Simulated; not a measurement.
The input, for the program:

```yaml
crystal:
  periodic: [false, false, false]
  atoms:
    - {symbol: B, position_ang: [0.000000, 0.079752, 0.863775]}
    - {symbol: N, position_ang: [0.000000, -0.117617, -0.587927]}
    - {symbol: H, position_ang: [0.000000, 0.779045, -1.094669]}
basis:
  gaussian: {orbitals: 6-31G}
magnetization: {spin_polarized: true, initial_magnetization: 3}
correlation: {method: bccd_t, electrons: outside_noble_gas}
```

```sh
$ dft run in.yaml --threads 1 --pin off --events-out ev --progress --plain --max-ram 2393MiB
```

Task: Roughly how long does this take on 1 thread of Arm Neoverse V1, shared host, and how much host memory?

Result: 1.3 s wall and 0.14 GiB.

```
290 factors; integrals over basis functions are off by at most 2.5e-4 eV
mean field evaluation 1: about -2161.5464 eV, gradient 9.7e0 eV
mean field evaluation 2: about -2161.5497 eV, gradient 9.7e0 eV
mean field evaluation 4: about -2163.0382 eV, gradient 2.0e0 eV
mean field evaluation 8: about -2163.1980 eV, gradient 1.7e-1 eV
mean field evaluation 16: about -2163.1970 eV, gradient 1.9e-1 eV
mean field evaluation 32: about -2163.1946 eV, gradient 1.6e-1 eV
mean field evaluation 64: about -2162.9581 eV, gradient 4.7e-3 eV
mean field evaluation 96: about -2162.3279 eV, gradient 2.0e0 eV
mean field evaluation 128: about -2162.7190 eV, gradient 1.9e0 eV
mean field evaluation 160: about -2162.5109 eV, gradient 5.9e-4 eV
mean field evaluation 192: about -2162.9670 eV, gradient 1.2e-1 eV
mean field evaluation 224: about -2159.3023 eV, gradient 5.5e0 eV
mean field evaluation 256: about -2161.5499 eV, gradient 5.1e-2 eV
mean field evaluation 288: about -2162.5109 eV, gradient 2.0e-2 eV
mean field evaluation 320: about -2160.5948 eV, gradient 4.5e0 eV
mean field evaluation 352: about -2161.5472 eV, gradient 3.3e-1 eV
mean field evaluation 384: about -2162.5537 eV, gradient 8.5e0 eV
mean field evaluation 416: about -2162.6926 eV, gradient 2.8e0 eV
mean field evaluation 448: about -2158.8042 eV, gradient 7.8e-4 eV
mean field evaluation 480: about -2159.0047 eV, gradient 3.1e0 eV
mean field evaluation 512: about -2162.9565 eV, gradient 6.3e-2 eV
mean field -2163.19899087 eV, -79.4960966454 hartree, gradient 2.5e-6 eV, S^2 3.754312; 18 other end points of the search recorded, 0 dependent functions left out
determinant -2163.19899087 eV, -79.4960966454 hartree, with singles and doubles -2166.43865142 eV, -79.6151519746 hartree
determinant -2163.19871718 eV, -79.4960865877 hartree, with singles and doubles -2166.43882572 eV, -79.6151583802 hartree
determinant -2162.95657795 eV, -79.4871881349 hartree, with singles and doubles -2166.16551427 eV, -79.6051143697 hartree
determinant -2162.51090484 eV, -79.4708099503 hartree, with singles and doubles -2165.90847260 eV, -79.5956682625 hartree
determinant -2161.54885383 eV, -79.4354552279 hartree, with singles and doubles -2164.65102628 eV, -79.5494579628 hartree
determinant -2163.19899087 eV, -79.4960966454 hartree, with singles and doubles -2166.44074976 eV, -79.6152290873 hartree
determinant -2163.19871718 eV, -79.4960865877 hartree, with singles and doubles -2166.44098880 eV, -79.6152378719 hartree
determinant -2162.95657795 eV, -79.4871881349 hartree, with singles and doubles -2166.19254695 eV, -79.6061078022 hartree
determinant -2162.51090484 eV, -79.4708099503 hartree, with singles and doubles -2165.96371995 eV, -79.5976985651 hartree
2 core orbitals not correlated: weight in the atoms' cores, before any rotation towards them, 1.000 or more for the frozen orbitals, at most 0.000 for the correlated occupied ones
reference -2163.19871718 eV, -79.4960865877 hartree; 6, 3 occupied and 12, 15 virtual orbitals, 290 factors
second order -2.75784689 eV of doubles, -0.00000000 eV of singles
cycle   1  -3.23189807 eV  change    1.0e-2 eV  update   9.2e-3
cycle   2  -3.22985784 eV  change    2.0e-3 eV  update   2.0e-3
cycle   3  -3.22953779 eV  change    3.2e-4 eV  update   6.8e-4
cycle   4  -3.22927941 eV  change    2.6e-4 eV  update   2.0e-4
cycle   5  -3.22929520 eV  change   -1.6e-5 eV  update   1.1e-4
cycle   6  -3.22928734 eV  change    7.9e-6 eV  update   5.5e-5
cycle   7  -3.22928112 eV  change    6.2e-6 eV  update   2.6e-5
cycle   8  -3.22928011 eV  change    1.0e-6 eV  update   9.8e-6
perturbative correction -0.07938023 eV, -0.0029171696 hartree
Total energy: -2166.50737752 eV, -79.6176776124 hartree
```
